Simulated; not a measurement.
Trial structure: [hydrogen cyanide]+ (intended: bonds C1–N2, C1–H3), every atom displaced at random, sigma 0.10 A.

```xyz
3

C     -0.1518    -0.0313     0.1065
N      1.2719     0.0871    -0.1174
H     -1.1201    -0.0558     0.0109
```
Charge +1, spin multiplicity 2.

Method: PBE/6-31G, unrestricted.

After 9 energy evaluations the energy has fallen by 34.0 kcal/mol and the intended bonds are there. The end point (Cs): minimum.

Final geometry:
Distances (Å): C1–N2 1.231, C1–H3 1.103; angles (°): N2–C1–H3 162.4.

Another start of this set ends 23.6 kcal/mol lower at this level (bonds 1 C–N, 1 H–N; C∞v). At the end point <S²> = 0.76. Bonds are judged by distance (1.2 times the sum of covalent radii, 1.32 for bridging hydrogen, 1.5 where pieces are held stiffly; atoms across a flat four-ring of two O, N, S or halogen bridges, and doubly bridged s-block atoms, are not joined).
